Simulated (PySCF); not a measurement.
From results back to the method.

Species: C4H8F2.
SMILES: `C[C@H](F)[C@@H](C)F`

The closed-shell ground state was solved 7 times with PySCF (density fitting, gas phase), always in the pcSseg-1 basis (142 functions), with these functionals: B3LYP, B97-2, BP86, CAM-B3LYP, HF, mPW1PW91 and wB97X-D. The structure is a single PBE0-D3(BJ)/def2-SVP conformer in the gas phase; no vibrational or solvent corrections.

```json
{"row": "P", "total energy (Eh)": "-356.8942", "HOMO (eV)": "-7.46", "LUMO (eV)": "0.88"}
{"row": "Q", "total energy (Eh)": "-356.9060", "HOMO (eV)": "-8.78", "LUMO (eV)": "1.43"}
{"row": "R", "total energy (Eh)": "-356.7816", "HOMO (eV)": "-8.74", "LUMO (eV)": "1.81"}
{"row": "S", "total energy (Eh)": "-356.8144", "HOMO (eV)": "-9.06", "LUMO (eV)": "1.80"}
{"row": "T", "total energy (Eh)": "-354.9611", "HOMO (eV)": "-12.93", "LUMO (eV)": "4.61"}
{"row": "U", "total energy (Eh)": "-356.7912", "HOMO (eV)": "-10.96", "LUMO (eV)": "3.64"}
{"row": "V", "total energy (Eh)": "-356.7645", "HOMO (eV)": "-10.48", "LUMO (eV)": "2.59"}
```

Which functional belongs to which row?

P = BP86, Q = B3LYP, R = B97-2, S = mPW1PW91, T = HF, U = wB97X-D, V = CAM-B3LYP. By rising HOMO–LUMO gap: BP86 (GGA) 8.34 eV; B3LYP (global hybrid, 20 % exact exchange) 10.21 eV; B97-2 (global hybrid, 21 % exact exchange) 10.55 eV; mPW1PW91 (global hybrid, 25 % exact exchange) 10.86 eV; CAM-B3LYP (range-separated hybrid) 13.07 eV; wB97X-D (range-separated hybrid) 14.60 eV; HF (all exact exchange) 17.54 eV. Total energies of different functionals aren't bounds to one another; each is stationary for its own functional.

Conformer computed: `[CH3:1][C@H:2]([F:3])[C@@H:4]([CH3:5])[F:6]`: C1–C2–C4–C5 180°.

The pairwise dispersion term of wB97X-D wasn't added to the energies; at a given geometry it leaves orbitals and properties as they are.

Wall times with 14 atoms in the input: HF/pcSseg-1 NMR shielding, 5.1 s; B97-2/pcSseg-1 NMR shielding, 9.1 s; B3LYP/pcSseg-1 NMR shielding, 11 s; mPW1PW91/pcSseg-1 NMR shielding, 12 s; wB97X-D/pcSseg-1 NMR shielding, 12 s; CAM-B3LYP/pcSseg-1 NMR shielding, 13 s; BP86/pcSseg-1 NMR shielding, 17 s. They ran on one thread (processor not recorded). This isn't a like-for-like benchmark.
